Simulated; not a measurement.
**Molecular dynamics of BFH3N**

input.yaml

```yaml
crystal:
  periodic: [false, false, false]
  atoms:
    - { symbol: B, position_ang: [0.069276, -0.019371, -0.038543] }
    - { symbol: H, position_ang: [-0.044262, -0.607147, 1.012207] }
    - { symbol: "N", position_ang: [1.272912, -0.006004, -0.737755] }
    - { symbol: H, position_ang: [2.100578, -0.480066, -0.405966] }
    - { symbol: H, position_ang: [1.389688, 0.480565, -1.617889] }
    - { symbol: F, position_ang: [-0.986392, 0.632023, -0.537054] }
basis:
  gaussian: { orbitals: def2-SVP }
hamiltonian:
  xc: pbe0
  dispersion: d4
md:
  timestep: 3.0
  n_steps: 40
  ensemble: nvt_langevin
  temperature: 300.0
  initial_velocities: maxwell_boltzmann
  seed: 620540
  friction: 0.02
```

Command:

```bash
$ dft run input.yaml --threads 1 --pin off --max-ram 2048MiB --backend cpu --events-out ev --progress --plain --runs-dir out
```

It starts from a relaxed structure.

Output, in part (step lines, the closing report, with atoms numbered from 0):

```
md step     0: t =     0.00 fs  T =   250.0 K  F+E_penalty+E_count = -4925.74010555 eV  E_kin = 0.193890 eV  (22 SCF iters)
md step    33: t =    99.00 fs  T = 39588.9 K  F+E_penalty+E_count = -4903.08298346 eV  E_kin = 30.703559 eV  (142 SCF iters)
md step    34: t =   102.00 fs  T = 35875.2 K  F+E_penalty+E_count = -4903.46249824 eV  E_kin = 27.823385 eV  (196 SCF iters)
md step    35: t =   105.00 fs  T = 33200.1 K  F+E_penalty+E_count = -4904.40122523 eV  E_kin = 25.748679 eV  (308 SCF iters)
md step    36: t =   108.00 fs  T = 30725.4 K  F+E_penalty+E_count = -4905.65207064 eV  E_kin = 23.829426 eV  (152 SCF iters)
md step    37: t =   111.00 fs  T = 27221.4 K  F+E_penalty+E_count = -4905.61337102 eV  E_kin = 21.111821 eV  (95 SCF iters)
md step    38: t =   114.00 fs  T = 24005.8 K  F+E_penalty+E_count = -4905.44448226 eV  E_kin = 18.617905 eV  (96 SCF iters)
md step    39: t =   117.00 fs  T = 21197.3 K  F+E_penalty+E_count = -4905.87274231 eV  E_kin = 16.439814 eV  (115 SCF iters)
[... lines left out ...]
md step    40: t =   120.00 fs  T = 18304.9 K  F+E_penalty+E_count = -4904.50153317 eV  E_kin = 14.196532 eV  (617 SCF iters)
Total energy: -4904.50159914 eV, -180.2371093778 hartree
Atom 0 at    -1.553247    -0.487342     1.394591 Å, force   -22.541560     1.952523     8.331432 eV/Å
Atom 1 at    22.991492    -7.431563    23.606908 Å, force    -0.001126     0.000304    -0.000970 eV/Å
Atom 2 at    -2.915389    -0.753515     1.759599 Å, force     4.207904     1.454843    -0.898790 eV/Å
Atom 3 at    21.672657    11.660064   -24.951512 Å, force     0.000064     0.000137    -0.000372 eV/Å
Atom 4 at    32.758232    33.763750   -86.045572 Å, force    -0.000070    -0.000138     0.000382 eV/Å
Atom 5 at    -0.574080    -0.716342     0.980775 Å, force    18.334789    -3.407668    -7.431681 eV/Å
Dipole moment:     0.301986     0.014193     0.102526 e Å
```

The steps, from the saved trajectory:

```csv
time (fs),T (K),potential energy less start (eV)
0,250,0.000
3,215,0.149
6,230,0.170
9,223,0.312
12,352,0.798
15,431,0.800
18,741,0.393
21,1327,2.056
24,3285,3.883
27,81817,15.841
30,330614,15.697
33,294609,11.966
36,271549,15.164
39,279315,13.860
42,246070,13.905
45,220635,14.458
48,192869,16.724
51,170456,17.725
54,150300,17.129
57,133298,17.219
60,117678,16.667
63,117140,19.918
66,151730,23.693
69,137274,22.184
72,122190,21.508
75,108330,21.276
78,97421,22.140
81,88315,19.256
84,75182,22.874
87,67527,20.269
90,58790,20.941
93,51429,21.996
96,45444,22.550
99,39589,22.657
102,35875,22.278
105,33200,21.339
108,30725,20.088
111,27221,20.127
114,24006,20.296
117,21197,19.867
120,18305,21.239
```

The run went to its last step. The temperature shot up to 330000 K, far beyond the bath's, so the integration failed: the time step of 3 fs is too long for the fastest motions that this run met, and the later frames carry no physical meaning.

Parted: B1–H2 1.21 → 33.82 Å, N3–H4 1.01 → 38.37 Å, N3–H5 1.01 → 100.87 Å. It ends as BFN + H + H + H. Pairs count as bonded within 1.25 times the sum of covalent radii (0.12 Å more for H–H).

Last frame:

```xyz
6
Properties=species:S:1:pos:R:3
B -1.553 -0.487 1.395
H 22.991 -7.432 23.607
N -2.915 -0.753 1.760
H 21.673 11.660 -24.951
H 32.758 33.764 -86.046
F -0.574 -0.716 0.981
```

Run time: 66 s on 1 thread of Arm Neoverse V2, on a shared host, peak memory 0.1 GiB.
